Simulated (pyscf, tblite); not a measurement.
## Routes from F–GeH: [singlet] + HF

Candidate steps break at most two bonds and form at most two. Each was searched with GFN2-xTB (tblite) first. Structures and frequencies: ωB97X-D3(BJ)/def2-SVP in PySCF. MP2 and CC: frozen core, UHF for open shells. ΔMP2 is the change of the MP2 total energy from the triple- to the quadruple-zeta basis. Energies: CCSD(T)/def2-TZVPP + ΔMP2(QZVPP), kcal/mol, from the separated reactants, singlet surface; ΔG‡ with ideal gas, 1 atm, RRHO with modes under 100 cm⁻¹ raised to 100, one conformer, R ln 2 for chiral ones without a mode under 150 cm⁻¹.

```tsv
products	type	ΔE‡	ΔE	ΔG‡ 298 K	ΔG‡ 900 K	ν‡ (cm⁻¹)
F–GeH: [singlet] + HF	four-centre exchange (the two F atoms swap places)	-2.4	0.0	–	–	435i
F–GeH₂–F	insertion	21.7	-43.9	29.7	49.0	1416i
```

A dash marks a saddle whose energy is under that of its separated products; no ΔG‡ is given there. This doesn't make the saddle irrelevant to the rate, since a tight saddle costs entropy and can still lie above the separated species in free energy. Row 1: On the reactant side the descent ends in a bound adduct, 9.6 kcal/mol under the separated species and 4.5 kcal/mol under the saddle at ωB97X-D3(BJ)/def2-TZVP. On the product side the descent ends in a bound adduct, 9.6 kcal/mol under the separated species and 4.5 kcal/mol under the saddle at ωB97X-D3(BJ)/def2-TZVP. Row 2: On the reactant side the descent ends in a bound adduct (not fully relaxed), 9.4 kcal/mol under the separated species and 28.4 kcal/mol under the saddle at ωB97X-D3(BJ)/def2-TZVP. 

Candidates for which no direct saddle was found, with how the search ended (this doesn't prove that none exists):
- GeH₂ + F–F: products over 85 kcal/mol up at GFN2-xTB; not searched further

Plain bond fissions and candidates not yet searched are not listed, and one of them may be faster. Each barrier is that of the saddle found; lower ones may exist. The CCSD(T) − MP2 part came from the unnamed code, without density fitting, on the same reference. The frozen core leaves the outer d or s,p core shells of the metals and heavy elements correlated in the MP2 and CC values, and def2-TZVPP describes them poorly, which can shift differences by a few kcal/mol. Elements up to Kr have no core potential and no relativistic terms here.
